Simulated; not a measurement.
`CCSSCC` + `NCCN` → `CCC(N)CN` + `CCSS`  (formal exchange of groups at a C–S bond)

Calculated with an electronic-structure code (gas phase, PBE0-D4/def2-TZVP geometries, no zero-point term in ΔE). CCSD(T)/CBS is the MP2 limit (def2-TZVPP, def2-QZVPP) plus CCSD(T) − MP2 in def2-TZVPP, frozen cores. DFT in def2-TZVPP. Each species was taken in one conformer, which may not be the lowest.

```
             level  ΔE (kJ/mol)  difference from CCSD(T)/CBS
         revPBE-D4          4.0                          6.6
            B97M-V         -3.4                         -0.8
        r2SCANh-D4         -0.9                          1.7
            B2PLYP          0.3                          2.9
            revPBE          6.1                          8.7
              BLYP          4.7                          7.3
            r2SCAN         -0.2                          2.4
           r2SCAN0         -2.0                          0.6
         CAM-B3LYP         -3.3                         -0.7
RPA@PBE/def2-TZVPP         -7.5                         -4.9
  CCSD(T)/def2-SVP        -14.8                        -12.2
     HF/def2-TZVPP         -3.9                         -1.3
    MP2/def2-TZVPP         -1.7                          0.9
CCSD(T)/def2-TZVPP         -5.8                         -3.2
    MP2/def2-QZVPP          0.1                          2.7
SCS-MP2/def2-QZVPP         -0.4                          2.2
       CCSD(T)/CBS         -2.6                            0
```

Largest T1 diagnostic among the species: 0.011.

At CCSD(T), def2-SVP lies −12.2 kJ/mol from the extrapolated value and def2-TZVPP −3.1 kJ/mol. Leaving LDA and LC-ωPBE aside and taking each functional with its dispersion term where it has one, the values, not all of them listed here, spread over 9.3 kJ/mol, from ωB97M-V to BLYP-D4. LDA lies −8.7 kJ/mol from PBE without D4.

CCSD(T)/CBS has its own doubt, a few kJ/mol and more with outer-core shells, so smaller differences from it don't rank the levels.

Wall times of runs on species here (10 to 18 atoms): BLYP-D4/def2-TZVPP single point (4 runs), 1.6 to 3 s each on 2 to 4 threads, plus one NVIDIA H100 GPU for 2 of the runs; PBE0-D4/def2-TZVP vibrational analysis (3 runs), 1.8 to 3.1 min each on 2 to 4 threads, plus one NVIDIA H100 GPU for one of the runs. They ran on AMD EPYC 7R13 or Arm Neoverse V1. The hosts and some GPUs were shared, so the times are rough. The program was a development build.
